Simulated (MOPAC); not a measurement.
MOPAC input (PM6):

```
PM6 FORCE THERMO(298,298) PRECISE LET GEO-OK AUX(PRECISION=9) THREADS=1
BCl3

B     0.00000008 1    0.00000004 1   -0.00000000 1
Cl    0.00502675 1    1.72520312 1   -0.02445683 1
Cl    1.49138477 1   -0.86739295 1   -0.01871244 1
Cl   -1.49641156 1   -0.85781019 1    0.04316928 1
```

From the last part of the output:

```
    Cl    4   3.254591   0.553061   0.553062   4.057764

          HEAT OF FORMATION =     -92.104240 KCALS/MOLE

          ZERO POINT ENERGY       4.625 KCAL/MOL

           NORMAL COORDINATE ANALYSIS (Total motion = 1 Angstrom)

   Root No.       1         2         3         4         5         6

                 1 E'      1 E'      1 A2"     1 A1'     2 E'      2 E'

                 212.2     212.2     387.5     481.3     971.0     971.0

           1   -0.0790   -0.2153   -0.0000   -0.0000    0.7095    0.0777
           2   -0.2153    0.0790   -0.0000   -0.0000   -0.0759    0.7263
           3   -0.0000   -0.0000    0.7663    0.0000    0.0000    0.0000
           4   -0.0802   -0.2188    0.0000    0.3333   -0.1432   -0.0157
           5    0.2626   -0.0963    0.0000    0.0000    0.0001   -0.0011
           6    0.0000   -0.0000   -0.0779    0.0000    0.0000   -0.0000
           7    0.2606    0.0658    0.0000   -0.1667   -0.0432    0.0590
           8   -0.0220    0.2445    0.0000    0.2887    0.0731   -0.1035
           9    0.0000    0.0000   -0.0779    0.0000   -0.0000   -0.0000
          10   -0.1563    0.2187    0.0000   -0.1667   -0.0300   -0.0670
          11   -0.1749   -0.1723    0.0000   -0.2887   -0.0500   -0.1169
          12   -0.0000   -0.0000   -0.0779   -0.0000   -0.0000   -0.0000

           MASS-WEIGHTED COORDINATE ANALYSIS (NORMAL COORDINATES)

   Root No.       1         2         3         4         5         6

                 1 E'      1 E'      1 A2"     1 A1'     2 E'      2 E'

                 212.2     212.2     387.5     481.3     971.0     971.0

           1   -0.0802   -0.2612   -0.0000   -0.0000    0.9061    0.1096
           2   -0.2612    0.0802   -0.0000   -0.0000   -0.1096    0.9061
           3   -0.0000   -0.0000    0.9528    0.0000    0.0000    0.0000
           4   -0.1475   -0.4807    0.0000    0.5774   -0.3312   -0.0400
           5    0.5768   -0.1770    0.0000    0.0000    0.0003   -0.0024
           6    0.0000   -0.0000   -0.1754    0.0000    0.0000   -0.0000
           7    0.5538    0.1719    0.0000   -0.2887   -0.1018    0.1321
           8   -0.0758    0.5243    0.0000    0.5000    0.1725   -0.2318
           9    0.0000    0.0000   -0.1754    0.0000   -0.0000   -0.0000
          10   -0.3620    0.4530    0.0000   -0.2887   -0.0674   -0.1526
          11   -0.3568   -0.3915    0.0000   -0.5000   -0.1123   -0.2662
          12   -0.0000   -0.0000   -0.1754   -0.0000   -0.0000   -0.0000

          DESCRIPTION OF VIBRATIONS

 VIBRATION          2    1E'         ATOM PAIR     ENERGY CONTRIBUTION    RADIAL
 FREQUENCY           212.18         B 1 -- Cl4         +44.7% (121.2%)      0.4%
 TRANSITION DIPOLE   1.0282         B 1 -- Cl3         +32.4% (103.2%)      7.3%
 TRAVEL (Ang.)       0.1753         B 1 -- Cl2         +22.9% ( 86.7%)     42.1%
 REDUCED MASS       10.3436
 EFFECTIVE MASS     42.3837
 FORCE CONSTANT      0.2744

 VIBRATION          3    1A2"        ATOM PAIR     ENERGY CONTRIBUTION    RADIAL
 FREQUENCY           387.47         B 1 -- Cl3         +33.3% ( 93.8%)      0.0%
 TRANSITION DIPOLE   1.1481         B 1 -- Cl2         +33.3% ( 93.8%)      0.0%
 TRAVEL (Ang.)       0.1390         B 1 -- Cl4         +33.3% ( 93.8%)      0.0%
 REDUCED MASS        9.0079
 EFFECTIVE MASS     12.4881
 FORCE CONSTANT      0.7968

 VIBRATION          4    1A1'        ATOM PAIR     ENERGY CONTRIBUTION    RADIAL
 FREQUENCY           481.27         B 1 -- Cl2         +33.3% ( 52.8%)    100.0%
 TRANSITION DIPOLE   0.0000         B 1 -- Cl3         +33.3% ( 52.8%)    100.0%
 TRAVEL (Ang.)       0.1089         B 1 -- Cl4         +33.3% ( 52.8%)    100.0%
 REDUCED MASS       11.8177
 EFFECTIVE MASS     35.4530
 FORCE CONSTANT      1.6127

 VIBRATION          6    2E'         ATOM PAIR     ENERGY CONTRIBUTION    RADIAL
 FREQUENCY           971.00         B 1 -- Cl4         +36.3% ( 93.3%)     91.1%
 TRANSITION DIPOLE   7.3481         B 1 -- Cl3         +34.5% ( 91.0%)     76.7%
 TRAVEL (Ang.)       0.0932         B 1 -- Cl2         +29.2% ( 83.7%)      2.6%
 REDUCED MASS        7.9961
 EFFECTIVE MASS     13.9561
 FORCE CONSTANT      4.4419

      SYMMETRY NUMBER FOR POINT-GROUP D3h =  6

          SYSTEM IS A GROUND STATE

 BCl3

          MOLECULE IS NOT LINEAR

          THERE ARE  6 GENUINE VIBRATIONS IN THIS SYSTEM
          THIS THERMODYNAMICS CALCULATION IS LIMITED TO
          MOLECULES WHICH HAVE NO INTERNAL ROTATIONS

                    CALCULATED THERMODYNAMIC PROPERTIES
                                          *
   TEMP. (K)   PARTITION FUNCTION   H.O.F.    ENTHALPY  HEAT CAPACITY ENTROPY
                                   KCAL/MOL   CAL/MOLE    CAL/K/MOL  CAL/K/MOL

 298.00  VIB.     0.3249D+01                  1082.1493     7.2509     5.9728
         ROT.     0.3584D+05                   888.2803     2.9808    23.8202
         INT.     0.1164D+06                  1970.4296    10.2317    29.7930
         TRA.     0.1226D+28                  1480.4672     4.9680    40.1881
         TOT.                      -92.104    3450.8968    15.1997    69.9810

   *: NOTE: HEATS OF FORMATION ARE RELATIVE TO THE
            ELEMENTS IN THEIR STANDARD STATE AT 298K
              (=  Standard Enthalpy of Formation).

            Hvib:  Zero-point energy is not included.
                   frequencies of less than zero cm-1 are not included.
            Hrot = (3/2)RT
            Htra = (3/2)RT + pV = (5/2)RT

            Heat capacity is Cp, not Cv

          For more information, see: HTTP://OpenMOPAC.net/Manual/thermochemistry.html

           FORCE CONSTANT IN CARTESIAN COORDINATES (Millidynes/A)

    ATOM   CHEMICAL       X               Y               Z
   NUMBER   SYMBOL  FORCE CONSTANT  FORCE CONSTANT  FORCE CONSTANT

      1       B        5.024032        5.024032        0.868005
      2      Cl        4.042055        0.342692        0.096690
      3      Cl        1.267533        3.117214        0.096690
      4      Cl        1.267533        3.117214        0.096690

 **********************
 *                    *
 * JOB ENDED NORMALLY *
 *                    *
 **********************

 == MOPAC DONE ==
```
